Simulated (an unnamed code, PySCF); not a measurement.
What different calculations give for AlCl3 (SMILES [Cl][Al]([Cl])[Cl])

**Molecular properties.** Dipole moment: 0.00 D (CAM-B3LYP/def2-TZVPD, PySCF) [1]. Dipole moment: 0.00 D (PBE/def2-TZVPD, PySCF) [2]. Dipole moment: 0.00 D (PBE/def2-TZVPD, PySCF) [1]. Highest occupied level: -10.79 eV (CAM-B3LYP/def2-TZVPD, PySCF) [1]. Highest occupied level: -8.02 eV (PBE/def2-TZVPD, PySCF) [1]. Highest occupied level: -8.02 eV (PBE/def2-TZVPD, PySCF) [2]. Mean static polarisability: 63.5 bohr³ (CAM-B3LYP/def2-TZVPD, PySCF) [1]. Mean static polarisability: 66.9 bohr³ (PBE/def2-TZVPD, PySCF) [2]. Mean static polarisability: 67.2 bohr³ (PBE/def2-TZVPD, PySCF) [1]. Orbital gap: 10.02 eV (CAM-B3LYP/def2-TZVPD, PySCF) [1]. Orbital gap: 5.62 eV (PBE/def2-TZVPD, PySCF) [1]. Orbital gap: 5.66 eV (PBE/def2-TZVPD, PySCF) [2]. Atomisation energy: 312.5 kcal/mol (CCSD(T)/CBS(cc-pV(Q+d)Z,cc-pV(5+d)Z) + [CCSDT(Q) - CCSD(T)]/cc-pV(D+d)Z + core + X2C, the unnamed code) [3]. Atomisation energy De: 313.8 kcal/mol (CCSD(T)/CBS(cc-pV(T+d)Z,cc-pV(Q+d)Z), the unnamed code) [4].

[1] gas phase, geometry B3LYP-D3(BJ)/def2-SVP. [2] gas phase, geometry PBE0-D3(BJ)/def2-SVP. [3] electronic, to ground-state atoms. No spin-orbit coupling. [4] geometry B3LYP-D3(BJ)/def2-TZVP (unnamed code). Frozen core, no spin-orbit coupling.

Levels differ between rows, so values are not all on one footing.
